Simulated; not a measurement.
Spectroscopic constants of NO, multiplicity 2 (the spin of the measured ground state).

Seven points along R, fitted to fifth degree in 1/R; most abundant isotopes. Runs in def2 and cc sets follow the lowest solution found near the PBE0 minimum.

Programs: an electronic-structure code (Gaussian basis) for Hartree–Fock, density functionals and correlated methods. Values without a source in brackets are computed.

Energies at PBE/def2-TZVPP:

| R (Å) | E (hartree) |
|---|---|
| 1.059968 | -129.79407188 |
| 1.088462 | -129.80583321 |
| 1.114676 | -129.81239103 |
| 1.144310 | -129.81575812 |
| 1.173943 | -129.81562030 |
| 1.208136 | -129.81199561 |
| 1.248027 | -129.80416167 |

**Question.** With a reduced mass of 7.4664 u, find the minimum, the force constant and the constants.

**Answer.** A fifth-degree polynomial in 1/R puts the minimum at r_e = 1.1576 Å with force constant 1570 N/m. Then ω_e = (1/2πc)√(k/μ) = 1892 cm⁻¹ and B_e = h/(8π²cμr_e²) = 1.685 cm⁻¹; the cubic and quartic terms give α_e = 0.016 and ω_e x_e = 12 cm⁻¹.

The program is a code for electronic structure.
